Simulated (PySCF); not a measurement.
# PBE/aug-cc-pVDZ run of C2H6Si (Si(vinyl)H3)

What is the vertical ionisation energy of C2H6Si (Si(vinyl)H3) at PBE/aug-cc-pVDZ? The job is set up through a Python script.

The calculation is run with PySCF 2.14.0.

**1. The structure to begin with**

The species is C2H6Si (9 atoms), meant as a singlet with charge 0. SMILES: `[H][Si]([H])([H])C=C`. The shape is that of a GFN2-xTB optimisation.

Bond lengths: Si1–C2 1.884 Å, C2–C3 1.324 Å, C2–H4 1.084 Å, C3–H5 1.079 Å, C3–H6 1.081 Å, Si1–H7 1.465 Å, Si1–H8 1.464 Å, Si1–H9 1.465 Å. Some angles: Si1–C2–C3 124.3°, Si1–C2–H4 117.8°, C3–C2–H4 117.9°, C2–Si1–H7 109.8°, C2–Si1–H8 108.5°, C2–Si1–H9 109.8°, C2–C3–H5 121.6°, C2–C3–H6 122.8°, H7–Si1–H8 109.8°, H7–Si1–H9 109.2°.

**2. The energy at PBE/aug-cc-pVDZ**

run.py reads:

```python
from pyscf import gto, dft

molecule = gto.M(
    atom=[
    ('Si', (-0.176760, 0.316070, -1.261420)),
    ('C', (-0.191950, 0.308490, 0.622900)),
    ('C', (0.365850, -0.631300, 1.369960)),
    ('H', (-0.690650, 1.127900, 1.127610)),
    ('H', (0.875990, -1.474390, 0.930930)),
    ('H', (0.342230, -0.611560, 2.450050)),
    ('H', (1.205630, 0.321280, -1.746530)),
    ('H', (-0.869240, 1.519950, -1.725950)),
    ('H', (-0.861100, -0.876430, -1.767560)),
],
    basis='aug-cc-pvdz',
    max_memory=1860,
    verbose=3,
    spin=0,
)

mf = dft.RKS(molecule)
mf.xc = 'pbe'
mf.conv_tol = 1e-10
mf.grids.level = 5
mf.kernel()
if not mf.converged:
    mf = mf.newton().run(mf.mo_coeff, mf.mo_occ)

etot = mf.e_tot
print('Final energy', etot)
```

Command:

```bash
OMP_NUM_THREADS=1 python run.py
```

Log:

```text
converged SCF energy = -369.006025444314
Final energy -369.00602544431354
```

Run time: 29 s. Hardware: 1 thread of Arm Neoverse V1, shared host; peak memory 0.72 GiB.

**3. The doublet cation at the same level**

run.py reads:

```python
from pyscf import gto, dft

mol = gto.M(
    atom='''
Si    -0.334028     0.597286    -2.383738
C     -0.362733     0.582962     1.177110
C      0.691356    -1.192984     2.588849
H     -1.305139     2.131422     2.130874
H      1.655381    -2.786193     1.759203
H      0.646721    -1.155681     4.629923
H      2.278311     0.607131    -3.300463
H     -1.642626     2.872289    -3.261573
H     -1.627243    -1.656213    -3.340204
''',
    unit='bohr',
    max_memory=1860,
    charge=1,
    spin=1,
    basis='aug-cc-pvdz',
    verbose=3,
)

mf = dft.UKS(mol)
mf.xc = 'pbe'
mf.conv_tol = 1e-10
mf.grids.level = 5
mf.kernel()
if not mf.converged:
    mf = mf.newton().run(mf.mo_coeff, mf.mo_occ)

e_final = mf.e_tot
print('Final energy', e_final)
```

Command:

```bash
OMP_NUM_THREADS=1 python run.py
```

Log:

```text
WARN: HOMO -0.32233201893709 >= LUMO -0.322332018937093

converged SCF energy = -368.638212696762  <S^2> = 0.75281187  2S+1 = 2.0028099
Final energy -368.6382126967621
```

Run time: 56 s. Hardware: 1 thread of Arm Neoverse V1, shared host; peak memory 0.74 GiB.

**4. Results**

Level: PBE/aug-cc-pVDZ.

| quantity | value |
| --- | --- |
| singlet C2H6Si: total energy | -369.00603 Eh |
| singlet C2H6Si: dipole moment | 0.55 D |
| singlet C2H6Si: HOMO energy | -6.81 eV |
| singlet C2H6Si: LUMO energy | -1.59 eV |
| singlet C2H6Si: HOMO–LUMO gap | 5.22 eV |
| doublet cation: total energy | -368.63821 Eh |
| doublet cation: HOMO energy (highest over α and β) | -13.79 eV |
| doublet cation: LUMO energy (lowest over α and β) | -13.15 eV |
| doublet cation: ⟨S²⟩ | 0.753 |
| vertical ionisation energy (to the doublet cation) | 10.009 eV |

The vertical ionisation energy comes to 10.01 eV (966 kJ/mol). The negative HOMO energy of the first species, 6.81 eV, lies 3.20 eV below that difference. Mulliken charges (singlet C2H6Si) run from -1.00 on Si1 to +0.80 on C3; in a basis this large or diffuse they mean little.
